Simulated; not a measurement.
Input:

Input:
```yaml
crystal:
  periodic: [false, false, false]
  atoms:
    - {symbol: O, position_ang: [1.15068096, 0.42824865, 0.09179791]}
    - {symbol: C, position_ang: [-0.10338610, 0.45021270, -0.03519247]}
    - {symbol: H, position_ang: [-0.49921735, 1.46156535, -0.13065563]}
    - {symbol: C, position_ang: [-0.97888339, -0.70394869, -0.05936598]}
    - {symbol: H, position_ang: [-0.46740324, -1.65944770, 0.04461686]}
    - {symbol: H, position_ang: [-1.73208376, -0.57280653, 0.73132609]}
    - {symbol: H, position_ang: [-1.55913685, -0.66788082, -0.99301904]}
    - {symbol: H, position_ang: [1.54601043, -0.46500352, 0.18069910]}
basis:
  gaussian:
    orbitals: def2-TZVPD
hamiltonian:
  xc: {name: HSE06}
total_charge: 1
output: {forces: true}
```

Task: Predict the final energy.

Result: -154.01321 Eh (HSE06/def2-TZVPD). The basis has 159 functions.
